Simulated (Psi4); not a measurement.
# C2H3O (vinyloxy radical): U-wB97X-V/aug-cc-pVDZ

What is the vertical doublet–quartet gap of C2H3O (vinyloxy radical) at U-wB97X-V/aug-cc-pVDZ? Input form: a Python script.

The results are computed with Psi4 1.11.

3 further runs of the same task are left out: 3 set aside as unsound or not needed.

## Step 1: The system as given

The species is C2H3O (6 atoms), meant as a doublet with charge 0. As SMILES, `C=C[O]`. The coordinates come from a PBE0-D4/def2-TZVP relaxation.

Bond lengths: C1–C2 1.420 Å, C2–O3 1.226 Å, C1–H4 1.083 Å, C1–H5 1.083 Å, C2–H6 1.106 Å. Angles: C1–C2–O3 123.0°, C1–C2–H6 116.8°, O3–C2–H6 120.2°, C2–C1–H4 119.3°, C2–C1–H5 121.1°, H4–C1–H5 119.6°.

## Step 2: A single-point energy at U-wB97X-V/aug-cc-pVDZ

Input file c2h3o.py:

```python
import psi4

psi4.set_memory('1600 MB')
psi4.set_num_threads(1)
psi4.core.set_output_file('output.dat', False)

mol = psi4.geometry("""
0 2
C     -0.535600     0.055800    -0.481000
C      0.531200    -0.055700     0.450000
O      0.984900    -1.132800     0.821000
H     -0.977900    -0.844800    -0.889800
H     -0.912600     1.024000    -0.787600
H      0.952100     0.889600     0.841100
symmetry c1
""")

psi4.set_options({
    'basis': 'aug-cc-pVDZ',
    'reference': 'uks',
    'puream': True,
    'e_convergence': 1e-09,
    'd_convergence': 1e-08,
    'scf_type': 'pk',
    'dft_radial_points': 99,
    'dft_spherical_points': 590,
    'maxiter': 200,
})

e_tot = psi4.energy('wb97x-v')
print(f'wb97x-v energy: {e_tot:.10f} Eh')
```

Run with:

```
$ python c2h3o.py
```

output.dat:

```text
[...]
  Running in c1 symmetry.
[...]
  Nuclear repulsion =   63.818565126518301
[...]
  Multiplicity = 2
[...]
  Nalpha       = 12
  Nbeta        = 11
[...]
    Number of basis functions: 96
[...]
   @UKS iter   1:  -153.03273397244007   -7.11047e-01   4.88436e-03 ADIIS/DIIS
[...]
   @UKS iter  15:  -153.14091420670292   -8.81073e-13   2.96032e-09 DIIS
[...]
   @S^2 Observed:                7.716303707E-01
[...]
    Orbital Energies [Eh]
    ---------------------
    Alpha Occupied:
       1A    -19.244294     2A    -10.372001     3A    -10.333590
       4A     -1.189779     5A     -0.902706     6A     -0.709716
       7A     -0.619754     8A     -0.571049     9A     -0.536161
      10A     -0.527388    11A     -0.380580    12A     -0.372543
    Alpha Virtual:
      13A      0.033843    14A      0.048026    15A      0.057954
      16A      0.077373    17A      0.099294    18A      0.108207
      19A      0.119512    20A      0.144256    21A      0.146016
      22A      0.153186    23A      0.171336    24A      0.194118
      25A      0.217700    26A      0.247245    27A      0.247619
[...]
  @UKS Final Energy:  -153.14091420670292
   => Energetics <=
    Nuclear Repulsion Energy =             63.8185651265183012
    One-Electron Energy =                -333.4353208393425803
    Two-Electron Energy =                 130.6244461604056823
    DFT Exchange-Correlation Energy =     -14.2421353267404687
    Empirical Dispersion Energy =           0.0000000000000000
    VV10 Nonlocal Energy =                  0.0935306724561403
    Total Energy =                       -153.1409142067029165
[...]
 Multipole Moments:
 ------------------------------------------------------------------------------------
     Multipole            Electronic (a.u.)      Nuclear  (a.u.)        Total (a.u.)
 ------------------------------------------------------------------------------------
 L = 1.  Multiply by 2.5417464519 to convert [e a0] to [Debye]
 Dipole X            :          1.2111509           -1.8412631           -0.6301121
 Dipole Y            :         -1.2316290            2.1124940            0.8808650
 Dipole Z            :          1.0303125           -1.5604870           -0.5301745
 Magnitude           :                                                    1.2058397
[...]
```

The script printed:

```text
wb97x-v energy: -153.1409142067 Eh
```

Run time: 2.9 min. Hardware: 1 thread of Intel Xeon Platinum 8259CL at 2.50GHz (Skylake/Cascade Lake), shared host; peak memory 0.97 GiB.

## Step 3: The quartet at the same level

Input file c2h3o.py:

```python
import psi4

psi4.set_memory('1600 MB')
psi4.set_num_threads(1)
psi4.core.set_output_file('psi4.out', False)

mol = psi4.geometry("""
0 4
C     -0.535600     0.055800    -0.481000
C      0.531200    -0.055700     0.450000
O      0.984900    -1.132800     0.821000
H     -0.977900    -0.844800    -0.889800
H     -0.912600     1.024000    -0.787600
H      0.952100     0.889600     0.841100
units angstrom
symmetry c1
""")

psi4.set_options({
    'reference': 'uks',
    'puream': True,
    'e_convergence': 1e-09,
    'd_convergence': 1e-08,
    'scf_type': 'pk',
    'dft_radial_points': 99,
    'dft_spherical_points': 590,
    'maxiter': 200,
})

e = psi4.energy('wb97x-v/aug-cc-pVDZ', molecule=mol)
print('E =', round(e, 9))
for k, v in sorted(psi4.core.scalar_variables().items()):
    print(f'{k:45s} {v:18.10f}')
```

Run with:

```
$ python c2h3o.py
```

psi4.out:

```text
[...]
  Running in c1 symmetry.
[...]
  Nuclear repulsion =   63.818565126518301
[...]
  Multiplicity = 4
[...]
  Nalpha       = 13
  Nbeta        = 10
[...]
    Number of basis functions: 96
[...]
   @UKS iter   1:  -152.86033073042006   -5.38643e-01   4.18196e-03 ADIIS/DIIS
[...]
   @UKS iter  15:  -152.96197763101867   -4.29168e-12   8.00784e-09 DIIS
[...]
   @S^2 Observed:                3.759606104E+00
[...]
    Orbital Energies [Eh]
    ---------------------
    Alpha Occupied:
       1A    -19.337331     2A    -10.319291     3A    -10.316851
       4A     -1.261981     5A     -0.903915     6A     -0.730597
       7A     -0.654468     8A     -0.607524     9A     -0.589276
      10A     -0.535010    11A     -0.468306    12A     -0.400684
      13A     -0.187162
    Alpha Virtual:
      14A      0.036761    15A      0.047870    16A      0.056610
      17A      0.100907    18A      0.102623    19A      0.121169
      20A      0.135883    21A      0.143232    22A      0.158745
      23A      0.172144    24A      0.197142    25A      0.208834
[...]
  @UKS Final Energy:  -152.96197763101867
   => Energetics <=
    Nuclear Repulsion Energy =             63.8185651265183012
    One-Electron Energy =                -332.9450529172530651
    Two-Electron Energy =                 130.3173291392775468
    DFT Exchange-Correlation Energy =     -14.2462299257399430
    Empirical Dispersion Energy =           0.0000000000000000
    VV10 Nonlocal Energy =                  0.0934109461784821
    Total Energy =                       -152.9619776310186694
[...]
 Multipole Moments:
 ------------------------------------------------------------------------------------
     Multipole            Electronic (a.u.)      Nuclear  (a.u.)        Total (a.u.)
 ------------------------------------------------------------------------------------
 L = 1.  Multiply by 2.5417464519 to convert [e a0] to [Debye]
 Dipole X            :          1.6712720           -1.8412631           -0.1699910
 Dipole Y            :         -1.6912491            2.1124940            0.4212449
 Dipole Z            :          1.4218311           -1.5604870           -0.1386559
 Magnitude           :                                                    0.4749418
[...]
```

The script printed:

```text
E = -152.961977631
CURRENT ENERGY                                   -152.9619776310
CURRENT REFERENCE ENERGY                         -152.9619776310
DD SOLVATION ENERGY                                 0.0000000000
DFT FUNCTIONAL TOTAL ENERGY                      -152.9619776310
DFT TOTAL ENERGY                                 -152.9619776310
DFT VV10 ENERGY                                     0.0934109462
DFT XC ENERGY                                     -14.2462299257
GRID ELECTRONS ALPHA                               12.9999999325
GRID ELECTRONS BETA                                10.0000000574
GRID ELECTRONS TOTAL                               22.9999999900
NUCLEAR REPULSION ENERGY                           63.8185651265
ONE-ELECTRON ENERGY                              -332.9450529173
PCM POLARIZATION ENERGY                             0.0000000000
PE ENERGY                                           0.0000000000
SCF ITERATION ENERGY                             -152.9619776310
SCF ITERATIONS                                     15.0000000000
SCF TOTAL ENERGY                                 -152.9619776310
TWO-ELECTRON ENERGY                               130.3173291393
XC GRID RADIAL POINTS                              99.0000000000
XC GRID SPHERICAL POINTS                          590.0000000000
XC GRID TOTAL POINTS                           338356.0000000000
```

Wall time 3 min (1 thread of Intel Xeon Platinum 8259CL at 2.50GHz (Skylake/Cascade Lake), shared host); peak memory 0.97 GiB.

## Step 4: What came out

At U-wB97X-V/aug-cc-pVDZ:

| quantity | value |
| --- | --- |
| doublet: total energy | -153.14091 Eh |
| doublet: dipole moment | 3.06 D |
| doublet: HOMO energy (highest over α and β) | -10.08 eV |
| doublet: LUMO energy (lowest over α and β) | -1.51 eV |
| doublet: ⟨S²⟩ | 0.772 |
| quartet: total energy | -152.96198 Eh |
| quartet: dipole moment | 1.21 D |
| quartet: HOMO energy (highest over α and β) | -5.09 eV |
| quartet: LUMO energy (lowest over α and β) | -2.53 eV |
| quartet: ⟨S²⟩ | 3.760 |
| vertical energy of the quartet above the doublet | 4.869 eV |

In words: At this shape the quartet lies 4.87 eV (112 kcal/mol) above the doublet.
